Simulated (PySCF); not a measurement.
Problem. Give a GFN2-xTB geometry of `CC#CCC` (2-pentyne).

Solution. 
```xyz
13
C5H8 angstrom
C      2.663    0.506    0.244
C      1.311    0.009    0.092
C      0.198   -0.414   -0.041
C     -1.165   -0.889   -0.202
C     -2.169    0.260   -0.106
H      3.345   -0.071   -0.381
H      2.712    1.553   -0.056
H      2.981    0.422    1.283
H     -1.256   -1.381   -1.175
H     -1.376   -1.632    0.574
H     -3.183   -0.114   -0.227
H     -1.975    0.998   -0.882
H     -2.091    0.752    0.861
```

Any rigid rotation of these coordinates is as good. Atoms count from 1 in this order. The 5 heavy atoms lie in one plane (0.002 Å rms). The 4 C–C bonds span 1.198 Å (C2≡C3, drawn triple) to 1.529 Å (C4–C5, drawn single), a spread of 0.331 Å.

Bonds between heavy atoms (Å): C1–C2 1.448, C2≡C3 1.198, C3–C4 1.452, C4–C5 1.529.

The geometry is computed with GFN2-xTB (gas phase).

GFN2-xTB frequencies: not computed here.

The TDDFT B3LYP/def2-SVPD run behind this (13 atoms in its input) took 17 s of wall time on one thread (processor not recorded).
